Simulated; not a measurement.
Program: an electronic-structure code.

Input:

```yaml
crystal:
  periodic: [false, false, false]
  atoms:
    - { symbol: B, position_ang: [-0.026264, 0.0, -0.011575] }
    - { symbol: H, position_ang: [-0.017316, 0.0, 1.199504] }
    - { symbol: F, position_ang: [1.113087, 0.0, -0.684154] }
    - { symbol: Cl, position_ang: [-1.537207, 0.0, -0.903775] }
basis:
  gaussian: { orbitals: def2-SVP }
hamiltonian:
  xc: pbe
md:
  timestep: 0.25
  n_steps: 25
  ensemble: nve
  temperature: 3000.0
  initial_velocities: maxwell_boltzmann
  seed: 37340
  friction: 0.01
  masses: [{ species: H, mass: 10.0 }]
```

Command:

```bash
$ dft run input.yaml --threads 1 --pin off --max-ram 2048MiB --backend cpu --events-out ev --progress --plain --runs-dir out
```

Problem. Does this input run?

Solution. The program refused the input.

```
Error: invalid value for `md.friction`: only applies to ensemble: nvt_langevin or npt_langevin — drop it or switch ensemble
```

The PBE/def2-SVP dynamics run behind this (4 atoms in its input) lasted 0.03 s of wall time on one thread of Arm Neoverse V1. The host was shared with other jobs. The program was a development build.
